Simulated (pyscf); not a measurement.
6 silicon, germanium or tin steps of one kind (1,1-elimination, closed-shell): barrier in kcal/mol, from the separated reactants or the lowest minimum found. PySCF, gas phase, ωB97X-D3(BJ)/def2-SVP geometries. Functionals in def2-TZVP; the last column is ωB97M-D3(BJ)/def2-TZVP. Rows were drawn at random from the steps of this kind and element class whose saddle was verified and whose references are stable.

```
step                                                            PBE  B3LYP-D3(BJ)  M06-2X  ωB97M-D3(BJ)
-------------------------------------------------------------  ----  ------------  ------  ------------
F–C(F)(SiH₃)–O–SiH₃ → F–SiH₃ + F–C:–O–SiH₃ [singlet]           24.9          27.5    31.8          27.9
H₂N–SiH₂–NH₂ → H₂N–Si:–NH₂ [singlet] + H₂                      64.5          72.2    74.5          73.7
H₂N–Si(SiH₃)(SiH₃)–SiH₃ -> H₂N–Si:–SiH₃ [singlet] + H₃Si–SiH₃  39.0          43.4    42.5          42.1
HO–Si(OH)(OH)–O–CH(F)–F → HO–Si(OH)(OH)–OH + F–C:–F [singlet]  71.2          78.4    86.4          81.6
O=SiH₂ → O=Si: [singlet] + H₂                                  73.6          81.1    84.9          83.8
HO–SiH₂–OH → HO–Si:–OH [singlet] + H₂                          72.4          80.2    84.0          82.5
```

Differences from the last column (kcal/mol): PBE: mean -7.7, median -9.7, mean size 7.7, lower in 6 of 6; B3LYP-D3(BJ): mean -1.5, median -1.9, mean size 1.9, lower in 5 of 6; M06-2X: mean +2.1, median +1.3, mean size 2.1, lower in 0 of 6. PBE is closest for row 1 (3.0 kcal/mol apart) and farthest for row 4 (10.4 kcal/mol). PBE, r²SCAN and M06-2X carry no added dispersion term. The last column is a level with limits of its own. Each barrier is that of the saddle found.
